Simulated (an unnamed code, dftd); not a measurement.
System: C₂H₆N, charge 0, doublet. C2H6N (SMILES CN[CH2], doublet).
B3LYP-D3(BJ)/def2-TZVP minimum from the unnamed code:
```xyz
9

C     -0.1173    -0.1522     1.2661
N      0.0966     0.4837     0.0577
C      0.0134    -0.2820    -1.1694
H      0.0488     0.4281     2.1618
H     -0.8649    -0.9333     1.2779
H      0.8364     1.1693     0.0663
H      0.7893    -1.0556    -1.2447
H      0.0972     0.3862    -2.0263
H     -0.9593    -0.7753    -1.2192
```
Charge 0, spin multiplicity 2.

Property: enthalpy of formation at 298 K (by atomisation, with harmonic B3LYP-D3(BJ) thermal terms and the atoms' measured values of the G2/97 table; no spin-orbit terms), in kcal/mol. UHF or UKS for unpaired electrons; spin-orbit terms are left out. Correlated methods leave the cores frozen. Rows without X2C or -DK are non-relativistic. CBS(X,Y): correlation extrapolated as X^-3, Hartree-Fock from the larger set. A bracket is a step between two methods taken in the basis named. The functionals are non-relativistic, so their misses hold any scalar relativity. Double hybrids freeze cores in their MP2 part. '+ core + X2C': CCSD(T) terms for core correlation (cc-pwCVTZ) and scalar relativity (cc-pVTZ-DK). For partners of very few electrons the exact lower level stands in for a higher one.

| level | program | enthalpy of formation at 298 K (kcal/mol) | difference against the last row |
|---|---|---|---|
| HF/aug-cc-pVTZ | unnamed code | 249.8 | 213.9 |
| r2SCAN-D3(BJ)/def2-TZVPD | unnamed code + dftd3 | 34.5 | -1.4 |
| B3LYP-D3(BJ)/def2-TZVPD | unnamed code + dftd3 | 29.2 | -6.7 |
| r2SCANh-D4/def2-TZVPD | unnamed code + dftd4 | 38.6 | 2.7 |
| B2PLYP/def2-TZVPD | unnamed code | 43.9 | 8.0 |
| MP2/aug-cc-pVDZ | unnamed code | 85.6 | 49.7 |
| MP2/cc-pVTZ | unnamed code | 54.4 | 18.5 |
| MP2/cc-pVQZ | unnamed code | 41.7 | 5.8 |
| CCSD(T)/aug-cc-pVTZ | unnamed code | 53.5 | 17.6 |
| CCSD(T)/CBS(cc-pVTZ,cc-pVQZ) | unnamed code | 38.6 | 2.7 |
| CCSD(T)/CBS(cc-pVTZ,cc-pVQZ) + core + X2C | unnamed code | 36.4 | 0.5 |
| CCSDT(Q)/cc-pVDZ | unnamed code | 99.4 | 63.5 |
| CCSD(T)/CBS(cc-pVTZ,cc-pVQZ) + [CCSDT(Q) - CCSD(T)]/cc-pVDZ + core + X2C | unnamed code | 35.9 | 0.0 |
